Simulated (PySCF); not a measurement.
Gas-phase reaction: 3 C2H5F + C4H8 (1-butene) ⇌ CH3CF3 + 2 C4H10 (isobutane)

Method: PySCF energies plus ideal-gas RRHO corrections (1 bar). † marks an energy on the PBE0/def2-TZVP geometry and frequencies; other levels use their own. MP2 freezes the core. 6-31G* has spherical d functions here. All species are closed-shell singlets. B3LYP is the form with VWN-RPA correlation. MP2 isn't extrapolated to the basis-set limit.

| level | ΔH°(298 K), kJ |
|---|---|
| B3LYP/6-31G* | -217 |
| B3LYP/def2-TZVP† | -164 |
| BLYP/def2-TZVP† | ? |
| M06-2X/def2-TZVP† | -207 |
| MP2/def2-SVP† | -259 |
| PBE/def2-SVP | -233 |
| PBE/def2-TZVP† | ? |
| PBE0/def2-SVP† | ? |
| r2SCAN/def2-TZVP† | ? |

Q: Some entries are withheld; supply them.

A: 
- BLYP/def2-TZVP†, ΔH°(298 K), kJ: -141
- PBE/def2-TZVP†, ΔH°(298 K), kJ: -191
- PBE0/def2-SVP†, ΔH°(298 K), kJ: -245
- r2SCAN/def2-TZVP†, ΔH°(298 K), kJ: -215
